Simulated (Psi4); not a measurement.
**SiCl2 (SMILES Cl[Si]Cl) at HF/STO-3G**

What is the vertical singlet–triplet gap of SiCl2 at HF/STO-3G? 

The calculation is run with Psi4 1.11.

3 further runs of the same task are left out: 3 set aside as unsound or not needed.

## Step 1: The system as given

SiCl2 has 3 atoms, charge 0, and is taken as a singlet. As SMILES, `Cl[Si]Cl`. The coordinates come from a PBE0-D4/def2-TZVP relaxation.

Bond lengths: Cl1–Si2 2.077 Å, Si2–Cl3 2.077 Å. Angles: Cl1–Si2–Cl3 101.3°.

## Step 2: Energy and gradient at HF/STO-3G

Contents of job.json:

```json
{
 "schema_name": "qcschema_input",
 "schema_version": 1,
 "molecule": {
  "schema_name": "qcschema_molecule",
  "schema_version": 2,
  "symbols": ["Cl", "Si", "Cl"],
  "geometry": [0.55520154, 3.03074276, 0.63872743, -1.45527809, -0.01965315, -0.79746442, 0.90007655, -3.01108961, 0.15873699],
  "molecular_charge": 0,
  "molecular_multiplicity": 1,
  "fix_symmetry": "c1"
 },
 "driver": "gradient",
 "model": {
  "method": "scf",
  "basis": "STO-3G"
 },
 "keywords": {
  "reference": "rhf",
  "puream": true,
  "e_convergence": 1e-09,
  "d_convergence": 1e-08,
  "scf_type": "pk",
  "scf_properties": ["QUADRUPOLE", "MULLIKEN_CHARGES", "WIBERG_LOWDIN_INDICES"]
 }
}
```

Run with:

```console
psi4 --qcschema job.json -n 1 --memory 1600MB
```

stdout:

```text
[...]
                   'protocols': {'error_correction': {'default_policy': True, 'policies': None},
                                 'native_files': 'none',
[...]
  Running in c1 symmetry.
[...]
  Nuclear repulsion =  168.862006363829693
[...]
  Multiplicity = 1
[...]
  Nalpha       = 24
  Nbeta        = 24
[...]
    Number of basis functions: 27
[...]
   @RHF iter   1: -1194.79323185502130   -1.13103e+00   7.42754e-03 DIIS/ADIIS
[...]
   @RHF iter   9: -1194.84420630839054   -2.27374e-12   3.36132e-09 DIIS
[...]
    Orbital Energies [Eh]
    ---------------------
    Doubly Occupied:
       1A   -103.642145     2A   -103.642117     3A    -68.081972
       4A    -10.336919     5A    -10.336795     6A     -7.780244
       7A     -7.780032     8A     -7.775712     9A     -7.775655
      10A     -7.775203    11A     -7.774958    12A     -6.068245
      13A     -4.084172    14A     -4.083251    15A     -4.082331
      16A     -1.039572    17A     -0.995608    18A     -0.609836
      19A     -0.458687    20A     -0.435415    21A     -0.425465
      22A     -0.393175    23A     -0.381017    24A     -0.307979
[...]
  @RHF Final Energy: -1194.84420630839054
   => Energetics <=
    Nuclear Repulsion Energy =            168.8620063638296926
    One-Electron Energy =               -1995.2794121689671556
    Two-Electron Energy =                 631.5731994967469518
    Total Energy =                      -1194.8442063083903122
[...]
 Multipole Moments:
 ------------------------------------------------------------------------------------
     Multipole            Electronic (a.u.)      Nuclear  (a.u.)        Total (a.u.)
 ------------------------------------------------------------------------------------
 L = 1.  Multiply by 2.5417464519 to convert [e a0] to [Debye]
 Dipole X            :         -0.5181731           -0.7095860           -1.2277591
 Dipole Y            :         -0.0060497           -0.0084433           -0.0144929
 Dipole Z            :         -0.0000000            0.0000000           -0.0000000
 Magnitude           :                                                    1.2278447
 L = 2.  Multiply by 1.3450342976 to convert [e a0^2] to [Debye ang]
 Quadrupole XX       :        -87.1181929           61.4988309          -25.6193621
 Quadrupole XY       :          3.0815903           -3.0071492            0.0744411
[...]
  Mulliken Charges: (a.u.)
   Center  Symbol    Alpha    Beta     Spin     Total
       1    CL     8.70020  8.70020  0.00000 -0.40041
       2    SI     6.59958  6.59958  0.00000  0.80083
       3    CL     8.70021  8.70021  0.00000 -0.40043
   Total alpha = 24.00000, Total beta = 24.00000, Total charge = -0.00000
  Wiberg Bond Indices using Orthogonal Lowdin Orbitals:
[...]
  -Total Gradient:
     Atom            X                  Y                   Z
    ------   -----------------  -----------------  -----------------
       1       -0.012122562631    -0.008476900060     0.000000000000
       2        0.024422409242     0.000316564551    -0.000000000000
       3       -0.012299846606     0.008160335526     0.000000000000
[...]
```

The result, in JSON:

```text
{
 "driver": "gradient",
 "model": {
  "method": "scf",
  "basis": "STO-3G"
 },
 "success": true,
 "return_result": [-0.01212256263134849, -0.008476900059903411, 5.407537088551701e-16, 0.024422409241559917, 0.00031656455081043033, -6.953586544351903e-16, -0.012299846605811737, 0.008160335525643783, 1.546049455803895e-16],
 "properties": {
  "calcinfo_nbasis": 27,
  "calcinfo_nmo": 27,
  "calcinfo_nalpha": 24,
  "calcinfo_nbeta": 24,
  "calcinfo_natom": 3,
  "nuclear_repulsion_energy": 168.8620063638297,
  "return_energy": -1194.8442063083905,
  "return_gradient": [-0.01212256263134849, -0.008476900059903411, 5.407537088551701e-16, 0.024422409241559917, 0.00031656455081043033, -6.953586544351903e-16, -0.012299846605811737, 0.008160335525643783, 1.546049455803895e-16],
  "scf_one_electron_energy": -1995.2794121689672,
  "scf_two_electron_energy": 631.573199496747,
  "scf_dipole_moment": [-1.2277591481735501, -0.014492933177066708, -1.4920100580430553e-15],
  "scf_total_energy": -1194.8442063083905,
  "scf_total_gradient": [-0.01212256263134849, -0.008476900059903411, 5.407537088551701e-16, 0.024422409241559917, 0.00031656455081043033, -6.953586544351903e-16, -0.012299846605811737, 0.008160335525643783, 1.546049455803895e-16],
  "scf_iterations": 9
 }
}
```

Run time: 1.6 s. Hardware: 1 thread of Intel Xeon 6975P-C (Granite Rapids), shared host; peak memory 0.18 GiB.

## Step 3: The triplet, same level

Contents of cl2si.xyz:

```xyz
3
Cl2Si
Cl     0.293800     1.603800     0.338000
Si    -0.770100    -0.010400    -0.422000
Cl     0.476300    -1.593400     0.084000
```

Contents of calc.py:

```python
import psi4

psi4.set_memory('1600 MB')
psi4.set_num_threads(1)
psi4.set_output_file('psi4.out', False)

with open('cl2si.xyz') as f:
    atoms = ''.join(f.readlines()[2:])
mol = psi4.geometry('0 3\n' + atoms + 'symmetry c1\nno_reorient\nno_com')

psi4.set_options({
    'reference': 'uhf',
    'puream': True,
    'e_convergence': 1e-09,
    'd_convergence': 1e-08,
    'scf_type': 'pk',
    'maxiter': 200,
})

energy_value, wavefunction = psi4.gradient("hf/STO-3G", molecule=mol, return_wfn=True)
psi4.oeprop(wavefunction, "WIBERG_LOWDIN_INDICES", "LOWDIN_CHARGES", "MAYER_INDICES")
print('gradient / Eh bohr^-1')
print(energy_value.np.round(6))
print(f'energy = {wavefunction.energy():.10f} Eh')
for k, v in sorted(psi4.core.scalar_variables().items()):
    print(f'{k:45s} {v:18.10f}')
```

Run with:

```console
python calc.py
```

psi4.out:

```text
[...]
  Running in c1 symmetry.
[...]
  Nuclear repulsion =  168.862006344462912
[...]
  Multiplicity = 3
[...]
  Nalpha       = 25
  Nbeta        = 23
[...]
    Number of basis functions: 27
[...]
   @UHF iter   1: -1194.71567747023528   -1.05348e+00   7.18765e-03 ADIIS/DIIS
[...]
   @UHF iter  11: -1194.76650156075016   -2.04636e-12   5.72411e-09 DIIS
[...]
   @S^2 Observed:                2.002058206E+00
[...]
    Orbital Energies [Eh]
    ---------------------
    Alpha Occupied:
       1A   -103.652611     2A   -103.652594     3A    -68.034075
       4A    -10.344040     5A    -10.343914     6A     -7.789553
       7A     -7.789407     8A     -7.782572     9A     -7.782519
      10A     -7.782063    11A     -7.781884    12A     -6.036440
      13A     -4.072104    14A     -4.057974    15A     -4.050179
      16A     -1.036898    17A     -0.993942    18A     -0.659294
      19A     -0.464404    20A     -0.451942    21A     -0.448997
      22A     -0.402131    23A     -0.377948    24A     -0.363261
      25A     -0.240210
    Alpha Virtual:
[...]
  @UHF Final Energy: -1194.76650156075016
   => Energetics <=
    Nuclear Repulsion Energy =            168.8620063444629125
    One-Electron Energy =               -1995.5594495079940316
    Two-Electron Energy =                 631.9309416027808766
    Total Energy =                      -1194.7665015607501573
  UHF NO Occupations:
  HONO-2 :   23  A 1.9991255
  HONO-1 :   24  A 1.0000000
[...]
 Multipole Moments:
 ------------------------------------------------------------------------------------
     Multipole            Electronic (a.u.)      Nuclear  (a.u.)        Total (a.u.)
 ------------------------------------------------------------------------------------
 L = 1.  Multiply by 2.5417464519 to convert [e a0] to [Debye]
 Dipole X            :         -5.8626561            4.3658343           -1.4968218
 Dipole Y            :         -0.0791268            0.0589595           -0.0201674
 Dipole Z            :         -3.2126177            2.3923933           -0.8202244
 Magnitude           :                                                    1.7069418
[...]
  -Total Gradient:
     Atom            X                  Y                   Z
    ------   -----------------  -----------------  -----------------
       1        0.003563477211    -0.017359918014     0.000026715225
       2       -0.005162355622    -0.000042486598    -0.002825859017
       3        0.001598878404     0.017402404597     0.002799143794
[...]
```

The script printed:

```text
Memory set to   1.490 GiB by Python driver.
  Threads set to 1 by Python driver.
gradient / Eh bohr^-1
[[ 3.5630e-03 -1.7360e-02  2.7000e-05]
 [-5.1620e-03 -4.2000e-05 -2.8260e-03]
 [ 1.5990e-03  1.7402e-02  2.7990e-03]]
energy = -1194.7665015608 Eh
CURRENT ENERGY                                  -1194.7665015608
CURRENT REFERENCE ENERGY                        -1194.7665015608
DD SOLVATION ENERGY                                 0.0000000000
HF KINETIC ENERGY                                1175.3076829605
HF POTENTIAL ENERGY                             -2370.0741845213
HF TOTAL ENERGY                                 -1194.7665015608
HF VIRIAL RATIO                                     2.0165563613
NUCLEAR REPULSION ENERGY                          168.8620063445
ONE-ELECTRON ENERGY                             -1995.5594495080
PCM POLARIZATION ENERGY                             0.0000000000
PE ENERGY                                           0.0000000000
SCF ITERATION ENERGY                            -1194.7665015608
SCF ITERATIONS                                     11.0000000000
SCF TOTAL ENERGY                                -1194.7665015608
TWO-ELECTRON ENERGY                               631.9309416028
```

Run time: 1.7 s. Hardware: 1 thread of Intel Xeon 6975P-C (Granite Rapids), shared host; peak memory 0.18 GiB.

## Step 4: Outcome

Level: HF/STO-3G.

```
                                        quantity           value
                           singlet: total energy  -1194.84421 Eh
                          singlet: dipole moment          3.12 D
                            singlet: HOMO energy        -8.38 eV
                            singlet: LUMO energy         3.71 eV
                          singlet: HOMO–LUMO gap        12.09 eV
               singlet: largest force on an atom      1.256 eV/Å
                           triplet: total energy  -1194.76650 Eh
                          triplet: dipole moment          4.34 D
     triplet: HOMO energy (highest over α and β)        -6.54 eV
      triplet: LUMO energy (lowest over α and β)         1.47 eV
                                   triplet: ⟨S²⟩           2.002
               triplet: largest force on an atom      0.911 eV/Å
vertical energy of the triplet above the singlet        2.114 eV
```

What this shows: At this shape the triplet lies 2.11 eV (204 kJ/mol) above the singlet. The largest force (singlet) is 1.26 eV/Å: the shape isn't a stationary point for this species at this level. In a minimal basis such a difference can be off by several eV, whatever the method. Mulliken charges (singlet) run from -0.40 on Cl3 to +0.80 on Si2.
